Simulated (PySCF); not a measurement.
**[B2H5]− (SMILES B[BH3-]): B97-K/6-311++G(d,p) (NVT Berendsen dynamics, max memory mb 1860)**

Wanted: molecular dynamics of [B2H5]−. The job is set up through a Python script.

The calculation is run with PySCF 2.14.0.

## 1. Starting point

The species is [B2H5]− (7 atoms), typed as a singlet with charge -1. SMILES: `B[BH3-]`. The shape comes from GFN2-xTB, which is rough for such elements, and wasn't checked as a minimum. The run starts from this shape.

Bond lengths: B1–B2 1.680 Å, B1–H3 1.204 Å, B1–H4 1.203 Å, B2–H5 1.241 Å, B2–H6 1.241 Å, B2–H7 1.240 Å. Angles: B1–B2–H5 110.6°, B1–B2–H6 110.4°, B1–B2–H7 115.9°, B2–B1–H3 126.5°, B2–B1–H4 123.5°, H5–B2–H6 105.3°, H5–B2–H7 107.0°, H6–B2–H7 107.0°, H3–B1–H4 110.0°.

## 2. Molecular dynamics at B97-K/6-311++G(d,p) (NVT Berendsen dynamics, max memory mb 1860)

run.py

```python
import numpy
from pyscf import gto, dft
from pyscf import md

mol = gto.Mole()
mol.atom = '''
B        0.210010      -0.813600       0.474350
B       -0.119910       0.613520      -0.349380
H        1.262150      -1.128320       0.968990
H       -0.606320      -1.678230       0.657480
H       -0.531530       0.371570      -1.495060
H       -1.042200       1.230100       0.207460
H        0.827810       1.404960      -0.463840
'''
mol.spin = 0
mol.verbose = 0
mol.charge = -1
mol.max_memory = 1860
mol.basis = '6-311++g**'
mol.build()

myscf = dft.RKS(mol, xc='b97-k')
veloc = md.distributions.MaxwellBoltzmannVelocity(mol, T=200, rng=numpy.random.default_rng(314))
frames = []
dyn = md.integrators.NVTBerendson(myscf.nuc_grad_method().as_scanner(), dt=10.3, steps=25, veloc=veloc, T=200, taut=500, incore_anyway=True, frames=frames)
dyn.run()
print('time (au)  E_pot  E_kin  E_tot')
for f in frames:
    print('%8.1f %15.8f %12.8f %15.8f' % (f.time, f.epot, f.ekin, f.etot))
```

Command:

```
$ OMP_NUM_THREADS=1 python run.py
```

Log:

```text
x                y                z
0 B     0.3968613834    -1.5374811749     0.8963915872
1 B    -0.2265970596     1.1593847719    -0.6602325134
2 H     2.3851178281    -2.1322157809     1.8311257174
3 H    -1.1457787438    -3.1713950740     1.2424571324
4 H    -1.0044461270     0.7021655361    -2.8252539398
5 H    -1.9694725670     2.3245521058     0.3920425818
6 H     1.5643341832     2.6549896160    -0.8765305656
         x                y                z
0 B    -0.0001107158    -0.0000988263     0.0000066420
1 B     0.0001769327     0.0000053151     0.0000618356
2 H     0.0000776896     0.0000890686    -0.0000874275
3 H    -0.0000366414    -0.0010770051    -0.0003082491
4 H     0.0002817563     0.0007193551     0.0005325966
5 H    -0.0001438712     0.0001309519     0.0006699891
6 H    -0.0000282612    -0.0002583603    -0.0006592113
         x                y                z
0 B     0.3957067030    -1.5384980414     0.8964555207
1 B    -0.2247474524     1.1594657116    -0.6596007671
2 H     2.3861230248    -2.1313338449     1.8302983397
3 H    -1.1463377842    -3.1827463654     1.2392700326
4 H    -1.0015705159     0.7095600079    -2.8197082719
5 H    -1.9710296069     2.3258408991     0.3990487708
6 H     1.5640653318     2.6522621769    -0.8833543058
         x                y                z
0 B    -0.0001125508    -0.0000979670     0.0000057220
1 B     0.0001803138     0.0000104337     0.0000605415
2 H     0.0001160143     0.0000813920    -0.0000722618
3 H    -0.0000689753    -0.0011136866    -0.0003081963
4 H     0.0002722796     0.0007086534     0.0005364938
5 H    -0.0001547665     0.0001169826     0.0006828269
6 H    -0.0000225414    -0.0002679340    -0.0006585170
         x                y                z
0 B     0.3945325400    -1.5395082593     0.8965099841
1 B    -0.2228660967     1.1596006607    -0.6589798183
2 H     2.3875183366    -2.1305316587     1.8296305125
3 H    -1.1472059460    -3.1944389147     1.2360800894
4 H    -0.9988122553     0.7168286355    -2.8141530809
5 H    -1.9726749171     2.3269726500     0.4061712924
6 H     1.5638677676     2.6494456612    -0.8901562662
         x                y                z
0 B    -0.0001145321    -0.0000976151     0.0000048242
1 B     0.0001831629     0.0000157508     0.0000597874
2 H     0.0001528806     0.0000737519    -0.0000567359
3 H    -0.0000962473    -0.0011433504    -0.0003089763
4 H     0.0002592012     0.0006954218     0.0005346827
5 H    -0.0001609983     0.0001006836     0.0006928239
6 H    -0.0000144741    -0.0002756837    -0.0006553531
         x                y                z
0 B     0.3933373108    -1.5405174609     0.8965553227
1 B    -0.2209582554     1.1597915573    -0.6583639097
2 H     2.3892857529    -2.1298080959     1.8291246109
3 H    -1.1483289071    -3.2063995150     1.2328780614
4 H    -0.9962082708     0.7239465989    -2.8086469820
5 H    -1.9743602709     2.3279237984     0.4133816177
6 H     1.5637658970     2.6465589501    -0.8969119741
         x                y                z
0 B    -0.0001166537    -0.0000978239     0.0000039680
1 B     0.0001855031     0.0000212459     0.0000595918
2 H     0.0001877496     0.0000662711    -0.0000410837
3 H    -0.0001181462    -0.0011657840    -0.0003106506
4 H     0.0002425496     0.0006798083     0.0005272008
5 H    -0.0001625793     0.0000821442     0.0007000633
6 H    -0.0000040393    -0.0002815839    -0.0006498265
         x                y                z
0 B     0.3921195338    -1.5415317677     0.8965920627
1 B    -0.2190289250     1.1600401359    -0.6577471487
2 H     2.3914019758    -2.1291608261     1.8287806877
3 H    -1.1496498241    -3.2185534022     1.2296542168
4 H    -0.9937950646     0.7308906129    -2.8032478207
5 H    -1.9760379047     2.3286718201     0.4206522495
6 H     1.5637842148     2.6436210383    -0.9035980649
         x                y                z
0 B    -0.0001189028    -0.0000986362     0.0000031692
1 B     0.0001873622     0.0000268981     0.0000599636
2 H     0.0002201252     0.0000590629    -0.0000255245
3 H    -0.0001344758    -0.0011808861    -0.0003132571
4 H     0.0002223833     0.0006619710     0.0005141612
5 H    -0.0001595768     0.0000614791     0.0007046580
6 H     0.0000087589    -0.0002856347    -0.0006420487
[... 206 lines left out ...]
5 H     0.0002126307    -0.0003254975     0.0006010722
6 H     0.0003498855    -0.0002065467    -0.0003818050
         x                y                z
0 B     0.3724260855    -1.5600679588     0.8966387000
1 B    -0.1917711056     1.1700762494    -0.6461509072
2 H     2.4364730819    -2.1249701930     1.8373621551
3 H    -1.1585540263    -3.3704630975     1.1770251871
4 H    -0.9971972058     0.8009138964    -2.7634140851
5 H    -1.9759533715     2.3089540609     0.5172762780
6 H     1.5887143189     2.6062010316    -0.9792803265
         x                y                z
0 B    -0.0001501137    -0.0001768922    -0.0000006538
1 B     0.0001810154     0.0001114165     0.0001101459
2 H     0.0002582640     0.0000211567     0.0001133475
3 H     0.0001497208    -0.0007349635    -0.0004348741
4 H    -0.0003361658     0.0002766153    -0.0000320822
5 H     0.0002582971    -0.0003573713     0.0005863963
6 H     0.0003835254    -0.0001949348    -0.0003515758
         x                y                z
0 B     0.3708636352    -1.5619501587     0.8966315285
1 B    -0.1899032071     1.1712607903    -0.6449843603
2 H     2.4390062394    -2.1247406548     1.8385552247
3 H    -1.1567743616    -3.3777506726     1.1724532285
4 H    -1.0009397639     0.8036223682    -2.7639697399
5 H    -1.9730350774     2.3050847677     0.5232804733
6 H     1.5928658032     2.6042399051    -0.9827659404
         x                y                z
0 B    -0.0001510123    -0.0001861873    -0.0000007588
1 B     0.0001791246     0.0001168999     0.0001146932
2 H     0.0002282531     0.0000233635     0.0001163571
3 H     0.0001940361    -0.0006690497    -0.0004467372
4 H    -0.0003853412     0.0002458416    -0.0000735792
5 H     0.0003048245    -0.0003882365     0.0005713828
6 H     0.0004168300    -0.0001833073    -0.0003199202
         x                y                z
0 B     0.3692941788    -1.5639293763     0.8966229624
1 B    -0.1880561646     1.1725006860    -0.6437722371
2 H     2.4412069180    -2.1244856474     1.8397753350
3 H    -1.1545298303    -3.3843388010     1.1677601169
4 H    -1.0051889594     0.8060125088    -2.7649400753
5 H    -1.9696314870     2.3009022611     0.5291264265
6 H     1.5973591322     2.6023993452    -0.9859152856
         x                y                z
0 B    -0.0001514926    -0.0001956158    -0.0000009343
1 B     0.0001770535     0.0001221064     0.0001189287
2 H     0.0001943503     0.0000260426     0.0001186476
3 H     0.0002391512    -0.0006005452    -0.0004583071
4 H    -0.0004337776     0.0002153846    -0.0001117381
5 H     0.0003517725    -0.0004177329     0.0005561400
6 H     0.0004493990    -0.0001718332    -0.0002868462
         x                y                z
0 B     0.3677224718    -1.5660062058     0.8966121558
1 B    -0.1862320445     1.1737926370    -0.6425184009
2 H     2.4430360471    -2.1242006674     1.8410153549
3 H    -1.1518156177    -3.3902028363     1.1629503391
4 H    -1.0099340412     0.8080883172    -2.7662866032
5 H    -1.9657411574     2.2964231743     0.5348119064
6 H     1.6021839858     2.6006769837    -0.9887136279
         x                y                z
0 B    -0.0001515050    -0.0002050670    -0.0000012031
1 B     0.0001747987     0.0001269801     0.0001227588
2 H     0.0001568438     0.0000291212     0.0001203132
3 H     0.0002844571    -0.0005299741    -0.0004694017
4 H    -0.0004809968     0.0001854048    -0.0001458844
5 H     0.0003986666    -0.0004454873     0.0005408011
6 H     0.0004808203    -0.0001606873    -0.0002523903
         x                y                z
0 B     0.3661537219    -1.5681800875     0.8965980242
1 B    -0.1844328667     1.1751327809    -0.6412276435
2 H     2.4444580395    -2.1238820107     1.8422692352
3 H    -1.1486334880    -3.3953243190     1.1580301688
4 H    -1.0151592550     0.8098556546    -2.7679640266
5 H    -1.9613677642     2.2916680207     0.5403363702
6 H     1.6073257699     2.5990685547    -0.9911469333
         x                y                z
0 B    -0.0001510067    -0.0002144281    -0.0000015884
1 B     0.0001723653     0.0001314669     0.0001260966
2 H     0.0001160858     0.0000325196     0.0001214642
3 H     0.0003293128    -0.0004579447    -0.0004798499
4 H    -0.0005265261     0.0001560769    -0.0001753971
5 H     0.0004450100    -0.0004711264     0.0005255315
6 H     0.0005106863    -0.0001500475    -0.0002166218
         x                y                z
0 B     0.3645934939    -1.5704493241     0.8965792426
1 B    -0.1826605001     1.1765167338    -0.6399055811
2 H     2.4454414352    -2.1235268353     1.8435321882
3 H    -1.1449919982    -3.3996918104     1.1530074727
4 H    -1.0208440757     0.8113223521    -2.7699209688
5 H    -1.9565202003     2.2866610666     0.5457013311
6 H     1.6127658064     2.5975678809    -0.9932022018
         x                y                z
0 B    -0.0001499641    -0.0002235880    -0.0000021135
1 B     0.0001697685     0.0001355165     0.0001288658
2 H     0.0000724887     0.0000361523     0.0001222275
3 H     0.0003730576    -0.0003851449    -0.0004894996
4 H    -0.0005699180     0.0001275850    -0.0001997294
5 H     0.0004902977    -0.0004942904     0.0005105317
6 H     0.0005386100    -0.0001400920    -0.0001796424
         x                y                z
0 B     0.3630476055    -1.5728111305     0.8965542476
1 B    -0.1809165544     1.1779396514    -0.6385585237
2 H     2.4459594546    -2.1231332092     1.8448008600
3 H    -1.1409065727    -3.4033015925     1.1478914599
4 H    -1.0269636205     0.8124982460    -2.7721009009
5 H    -1.9512125262     2.2814300846     0.5509107043
6 H     1.6184816713     2.5961669133    -0.9948677572
         x                y                z
0 B    -0.0001483537    -0.0002324407    -0.0000028014
1 B     0.0001670338     0.0001390847     0.0001310032
2 H     0.0000265167     0.0000399298     0.0001227460
3 H     0.0004150249    -0.0003123291    -0.0004982234
4 H    -0.0006107664     0.0001001166    -0.0002184269
5 H     0.0005340309    -0.0005146446     0.0004960350
6 H     0.0005642392    -0.0001309934    -0.0001415818
time (au)  E_pot  E_kin  E_tot
     0.0    -52.67712515   0.00346523    -52.67365992
    10.3    -52.67715786   0.00356344    -52.67359443
    20.6    -52.67716693   0.00363603    -52.67353090
[... 21 lines of this table left out ...]
   247.2    -52.67533346   0.00335473    -52.67197873
```

Wall time 2.6 min (1 thread of Arm Neoverse V1, shared host); peak memory 0.77 GiB.

Step by step:

```
step  potential energy change (eV)
   0                        0.0000
   1                       -0.0009
   2                       -0.0011
   3                       -0.0007
   4                        0.0005
   5                        0.0024
   6                        0.0051
   7                        0.0083
   8                        0.0121
   9                        0.0163
  10                        0.0208
  11                        0.0255
  12                        0.0302
  13                        0.0347
  14                        0.0389
  15                        0.0427
  16                        0.0460
  17                        0.0487
  18                        0.0507
  19                        0.0520
  20                        0.0526
  21                        0.0525
  22                        0.0518
  23                        0.0505
  24                        0.0488
```
